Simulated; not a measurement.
The input, for the program:

```yaml
crystal:
  periodic: [false, false, false]
  atoms:
    - {symbol: W, position_ang: [0.000000, 0.000000, 0.000000]}
    - {symbol: Si, position_ang: [0.000000, 0.000000, 2.328000]}
basis:
  gaussian: {orbitals: def2-SVPD, point_charges: [{charge: -0.50, position_ang: [3.388, 0.762, 0.649]}]}
magnetization: {spin_polarized: false, initial_magnetization: 6}
hamiltonian: {pseudopotentials: {relativity: none}}
correlation: {active_space: {ras: {orbitals: [2, 6, 42], electrons: 10, max_holes: 2, max_particles: 2}, fixed_orbitals: true}}
```

```sh
$ dft run in.yaml --threads 1 --pin off --events-out ev --progress --plain --max-ram 2393MiB
```

Question: Roughly how long does this take on 1 thread of Intel Xeon, shared host, and how much host memory?

Answer: 1.7 min wall and 0.26 GiB.

```
550 factors; integrals over basis functions are off by at most 6.6e-4 eV
mean field evaluation 1: about -9661.1133 eV, gradient 8.8e0 eV
mean field evaluation 2: about -9661.1181 eV, gradient 8.8e0 eV
mean field evaluation 4: about -9662.5746 eV, gradient 2.8e0 eV
mean field evaluation 8: about -9662.7939 eV, gradient 4.4e-1 eV
mean field evaluation 16: about -9662.8069 eV, gradient 1.6e-6 eV
mean field evaluation 32: about -9662.3794 eV, gradient 3.0e0 eV
mean field evaluation 64: about -9662.7677 eV, gradient 6.4e-1 eV
mean field evaluation 96: about -9660.9707 eV, gradient 4.5e0 eV
mean field evaluation 128: about -9662.8035 eV, gradient 2.9e-1 eV
mean field -9662.80692857 eV, -355.1016049393 hartree, gradient 1.8e-6 eV, S^2 12.000000; 14 other end points of the search recorded, 0 dependent functions left out
reference -9662.80692857 eV, -355.1016049393 hartree; 17, 11 occupied and 42, 48 virtual orbitals, 550 factors
state -9667.39432371 eV, -355.2701886011 hartree
Total energy: -9667.39432371 eV, -355.2701886011 hartree
```
